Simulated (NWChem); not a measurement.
**Basis-set dependence for acetic acid (C2H4O2)**

```
C
O 1 1.2018
O 1 1.3428 2 122.42
H 3 0.9696 1 106.19 2 0.00
C 1 1.4994 2 125.86 3 180.00
H 5 1.0951 1 109.63 2 0.00
H 5 1.0998 6 110.17 1 -121.00
H 5 1.0998 6 110.17 7 -117.99
```
Charge 0, spin multiplicity 1.

All runs are NWChem calculations. All single points use one geometry, from PBE0/def2-SVP, a minimum by its harmonic frequencies. It is one conformer; others weren't searched.

Hartree-Fock energies in Ha, correlation energies in mHa.

The correlated methods keep 4 core orbitals frozen. The Pople sets run with spherical d functions. Coupled-cluster values serve here as a point of comparison, not as the truth.

| basis | functions | RHF | MP2 | SCS-MP2 | CCSD | CCSD+T(CCSD) | CCSD(T) | CR-CCSD[T] | CR-CCSD(T) |
|---|---|---|---|---|---|---|---|---|---|
| cc-pVDZ | 76 | -227.83302 | -638.3 | -622.1 | -664.1 | -685.3 | -683.7 | -679.9 | -678.7 |
| 6-311G** | 96 | -227.87586 | -680.5 | -663.9 | -701.2 | -727.7 | -726.0 | -721.0 | -719.7 |

From cc-pVDZ to 6-311G** the Hartree-Fock energy moves by -42.8 mHa and the MP2 correlation energy by -42.2 mHa, which is 6 % of its value in the larger set.
